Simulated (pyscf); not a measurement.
`[SiH3][PH2]` + `[SiH2]` [singlet] → `[SiH3][SiH2][PH2]`, an insertion (singlet surface; P–Si broken, P–Si, Si–Si formed). PySCF, gas phase, ωB97X-D3(BJ)/def2-SVP geometries. MP2 and CC: frozen core, UHF for open shells. ΔMP2 is the change of the MP2 total energy from the triple- to the quadruple-zeta basis. Energies in kcal/mol from the separated reactants.

Small-basis levels: PySCF, no dispersion term, spherical d functions. AM1 to PM7: differences of heats of formation from MOPAC. Cost: rough CPU time at the saddle relative to B3LYP/6-31G*, from one job on a shared machine.

| level | barrier | reaction energy | cost |
|---|---|---|---|
| HF/3-21G | 31.0 | -44.7 | 0.05 |
| HF/6-31G* | 25.0 | -50.2 | 0.08 |
| SVWN5/6-31G* | -15.0 | -68.0 | 0.9 |
| BP86/6-31G* | ___ | -57.3 | 1 |
| PBE/6-31G* | -5.3 | -60.1 | 1 |
| B3LYP/3-21G | ___ | -53.5 | 0.7 |
| B3LYP/LANL2DZ | 14.7 | -56.2 | 0.6 |
| B3LYP/6-311+G** | 7.0 | -52.9 | 2 |
| PBE/def2-SVP | -5.9 | -59.9 | 1 |
| B3LYP/def2-SVP | 5.6 | -54.0 | 1 |
| PM3 | -21.6 | -68.4 | – |
| PM6 | -33.8 | -66.5 | – |
| CCSD(T)/def2-TZVPP + ΔMP2(QZVPP) | ___ | -57.1 | – |

Problem. What belongs in the gaps?

Solution. 
- BP86/6-31G*, barrier: -2.1
- B3LYP/3-21G, barrier: 11.4
- CCSD(T)/def2-TZVPP + ΔMP2(QZVPP), barrier: 1.0

Against the last row the barrier runs from -34.7 (PM6) to +30.0 kcal/mol (HF/3-21G); BP86/6-31G* happens to lie closest here (3.0 kcal/mol apart). At SVWN5/6-31G*, BP86/6-31G*, PBE/6-31G*, PBE/def2-SVP, PM3, PM6 this geometry lies under one side, so the entry may be no barrier of that level: it is a single point on another level's saddle. CCSD(T)/def2-TZVPP + ΔMP2(QZVPP) has limits of its own. On the reactant side the descent ends in a bound adduct, 11.1 kcal/mol under the separated species and 6.6 kcal/mol under the saddle at ωB97X-D3(BJ)/def2-TZVP. At ωB97X-D3(BJ) the barrier from the zero used here is -4.5 kcal/mol. H₃Si–SiH₂–PH₂ lies 5.7 kcal/mol over its isomer H₃Si–PH–SiH₃ (electronic energy, ωB97M-D3(BJ)). This is the saddle that the search found; another between the same sides may lie lower. The CCSD(T) − MP2 part came from the unnamed code, without density fitting, on the same reference.
